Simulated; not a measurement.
Saddle point of C3H6F2, singlet (C₃H₅F (C=C(C)F) + HF → C₃H₅F (C=C(C)F) + HF; bonds formed: H1–F7, C5–H6; bonds broken: H1–C2, H6–F7), PBE0-D4/def2-TZVP structure:

H1  (-1.124, -0.659, -0.135)
C2  (-0.080, -1.050, -0.704)
C3  (0.506, 0.217, -0.528)
F4  (0.613, 0.977, -1.590)
C5  (0.598, 0.849, 0.726)
H6  (-0.635, 0.713, 0.898)
F7  (-1.859, 0.062, 0.799)
H8  (-0.199, -1.390, -1.726)
H9  (0.247, -1.807, 0.005)
H10  (0.964, 1.869, 0.727)
H11  (0.970, 0.219, 1.529)
(Å)

Energies are electronic, without zero-point energy. Barriers and step energies count from the start structure reached by relaxing down the imaginary mode; all methods use the PBE0-D4 structures, on which another method's saddle can fall below an end. Program: an electronic-structure code. Basis: def2-TZVPP, with def2-QZVPP for the basis limit. Cores are frozen in the correlated methods. B3LYP uses VWN-RPA correlation. Extrapolation: Hartree–Fock as exp(−7.88 √X), correlation as X^−2.97.

| method | barrier (kJ/mol) | step energy (kJ/mol) |
| --- | --- | --- |
| SPW92 | 116.7 | 0.0 |
| PBE-D4 | 152.9 | 0.0 |
| BLYP-D4 | 168.3 | 0.0 |
| r2SCAN-D4 | 164.9 | 0.0 |
| B97M-V | 183.1 | 0.0 |
| PBE0-D4 | 180.8 | 0.0 |
| B3LYP-D4 | 188.5 | 0.0 |
| r2SCAN0-D4 | ? | 0.0 |
| BHLYP-D4 | ? | 0.0 |
| CAM-B3LYP-D4 | 191.1 | 0.0 |
| wB97X-V | 195.1 | 0.0 |
| wB97M-V | 196.5 | 0.0 |
| B2PLYP | ? | 0.0 |
| PBE-QIDH | 200.9 | 0.0 |
| RPA on PBE | 209.0 | 0.0 |
| HF | 272.4 | 0.0 |
| MP2 | 211.1 | 0.0 |
| CCSD | 230.0 | 0.0 |
| CCSD(T) | 216.5 | 0.0 |

Q: Fill in the withheld barriers. (An estimate is asked for; the value comes from the calculation.)

A: Computed: B2PLYP 197.8; r2SCAN0-D4 187.3; BHLYP-D4 217.1 kJ/mol. Each is the energy of the saddle less that of the start structure, by the same method.

For comparison, the barrier by CCSD(T) at an estimated basis limit (MP2 extrapolated from triple and quadruple zeta, plus CCSD(T) − MP2 in triple zeta) is 214.1 kJ/mol.

T1 diagnostic: at most 0.018.

For scale, one of the runs: CCSD(T)/def2-TZVPP, 239 basis functions, launched by `dft run in.yaml --threads 4 --pin off --events-out ev --progress --plain --max-ram 9574MiB`. The run took 99 s on 4 CPU threads of a Oxide Virtual Turin-like (shared host), with 5.1 GiB of host memory at its peak.
